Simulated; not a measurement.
Bulk modulus (GPa) of solids drawn from the class of oxides, at two levels: PBE (plane waves, PAW), and r²SCAN+rVV10 (plane waves, PAW).

| solid | PBE | r²SCAN+rVV10 | shift (%) |
|---|---|---|---|
| corundum Cr2O3 | 206 | 239 | +16.0 |
| cubic perovskite BaZrO3 | 150 | 167 | +11.3 |
| stishovite (SiO2) | 258 | 309 | +19.8 |
| α-quartz (SiO2) | 31.7 | 42.7 | +35 |
| rutile SnO2 | 167 | 209 | +25 |
| corundum Ga2O3 (metastable phase) | 199 | 239 | +20 |
| corundum (α-Al2O3) | 230 | 259 | +12.6 |
| A-type hexagonal La2O3 | 109 | 119 | +9.2 |
| rock-salt MgO | 149 | 169 | +13.4 |
| rutile PbO2 | 106 | 141 | +33 |

The shifts run from +9.2 % to +35 %, with a median of +17.9 %.

Of 10 rows, r²SCAN+rVV10 is the larger in 10 and the smaller in 0.

The program's runs of these crystals have no spin polarisation, but for corundum Cr2O3.

Density-functional runs with spin start from opposed moments for corundum Cr2O3.

Spin–orbit coupling is left out, also for the solids with elements from indium on (cubic perovskite BaZrO3, rutile SnO2, A-type hexagonal La2O3, rutile PbO2); its size isn't shown.

In the program's fits of the non-cubic solids, shape and atoms are relaxed at each volume.

Each level is taken at its own relaxed cell. The program's density-functional and Hartree–Fock values are scalar-relativistic unless marked +SOC, with PAW data made under PBE.
